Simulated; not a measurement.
in.yaml

```yaml
crystal:
  periodic: [false, false, false]
  atoms:
    - {symbol: Al, position_ang: [-1.101970, 0.000000, 0.734771]}
    - {symbol: Al, position_ang: [1.093526, 0.000000, -0.796828]}
    - {symbol: H, position_ang: [0.226045, 0.000000, 1.661207]}
basis:
  gaussian: {orbitals: cc-pVDZ, fitting: {mean_field: def2-universal-jkfit}, point_charges: [{charge: -1.00, position_ang: [4.081, -0.336, 0.866]}]}
magnetization: {spin_polarized: false, initial_magnetization: 1}
correlation: {method: sc_nevpt2, electrons: outside_noble_gas, active_space: {window: {electrons: 3, orbitals: 2}}}
scf: {lower_state_search: light}
```

```sh
$ dft run in.yaml --threads 1 --pin off --events-out ev --progress --plain --max-ram 2393MiB
```

Log:

```
274 factors; integrals over basis functions are off by at most 4.1e-1 eV
mean field evaluation 1: about -13179.0014 eV, gradient 8.8e0 eV
mean field evaluation 2: about -13179.6990 eV, gradient 4.5e0 eV
mean field evaluation 4: about -13179.8712 eV, gradient 4.7e-1 eV
mean field evaluation 8: about -13179.8953 eV, gradient 1.0e-1 eV
mean field evaluation 16: about -13179.9664 eV, gradient 5.6e-3 eV
mean field evaluation 32: about -13179.7922 eV, gradient 1.5e0 eV
mean field -13179.96637814 eV, -484.3548306947 hartree, gradient 2.6e-6 eV, S^2 0.750000; 6 other end points of the search recorded, 0 dependent functions left out
reference -13179.96637814 eV, -484.3548306947 hartree; 14, 13 occupied and 27, 28 virtual orbitals, 274 factors
state -13179.96637814 eV, -484.3548306947 hartree
state -13179.96637814 eV, -484.3548306947 hartree; corrected -13182.61338629 eV, -484.4521064499 hartree
WARN: 1 active orbitals are nearly empty or full. The corrections depend on them more than the energy does, and are more stable in an active space without them
Total energy: -13182.61338629 eV, -484.4521064499 hartree
```

Natural occupations: 2.0000 1.0000.

Ran on 1 thread of Intel Xeon, shared host: 8.5 s wall, 0.08 GiB peak host memory.
